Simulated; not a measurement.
Input for the program: R-PBE/def2-TZVPPD on CH6Si (SMILES C[SiH3]) with ghost functions, monomers drawn apart or pushed together. Files ending in .json are basis or fitting sets from the Basis Set Exchange.

Input:
```yaml
crystal:
  periodic: [false, false, false]
  atoms:
    - {symbol: C, position_ang: [-1.31304857, 0.35528761, 4.38580204]}
    - {symbol: Si, position_ang: [0.43813407, -0.04493765, 4.92849405]}
    - {symbol: H, position_ang: [-1.47564022, 1.43421521, 4.36093664]}
    - {symbol: H, position_ang: [-2.03830830, -0.07980090, 5.07594836]}
    - {symbol: H, position_ang: [-1.52101812, -0.04060919, 3.39070783]}
    - {symbol: H, position_ang: [1.42812572, 0.61063671, 4.04140527]}
    - {symbol: H, position_ang: [0.67508595, -1.50832427, 4.89236547]}
    - {symbol: H, position_ang: [0.66814481, 0.43176650, 6.31451429]}
basis:
  gaussian:
    orbitals: def2-TZVPPD.json
    ghost_atoms:
      - {symbol: Ge, position_ang: [0.18697764, -0.15005688, 0.20538804]}
      - {symbol: H, position_ang: [0.70287154, -1.19526948, 1.20462870]}
      - {symbol: H, position_ang: [0.86880589, -0.35826398, -1.15466851]}
      - {symbol: H, position_ang: [0.49694520, 1.25767441, 0.73187328]}
      - {symbol: H, position_ang: [-1.33266865, -0.31165876, 0.04504240]}
hamiltonian:
  xc: {name: PBE}
scf: {lower_state_search: off}
```

Output:

```
Functional definition: PBE
[...]
these checks for a lower state are left out or cut short: stability, starts, cluster_reference, orbital_swaps, neighbouring_geometries, increment
integrals: 0.29 GiB planned
1409 factors; their error is unknown
mean field: 1.77 GiB planned
mean field evaluation 1: about -8998.9533 eV, gradient 6.0e1 eV
mean field evaluation 2: about -8986.8212 eV, gradient 8.1e1 eV
mean field evaluation 4: about -9007.2137 eV, gradient 2.6e0 eV
mean field evaluation 8: about -9007.2324 eV, gradient 1.1e-1 eV
mean field evaluation 16: about -9007.2060 eV, gradient 6.4e-5 eV
mean field -9007.20595346 eV, -331.0087134863 hartree, gradient 4.1e-6 eV, S^2 0.000000; 0 other end points of the search recorded, 0 dependent functions left out
reference -9007.20599894 eV, -331.0087151576 hartree; 13, 13 occupied and 296, 296 virtual orbitals, 1409 factors
Total energy: -9007.20599894 eV, -331.0087151576 hartree
Checks for a lower state left out: stability, starts, cluster_reference, orbital_swaps, neighbouring_geometries, increment
```

Self-consistency was reached.

Cost: about 4 core-seconds (a rough figure).
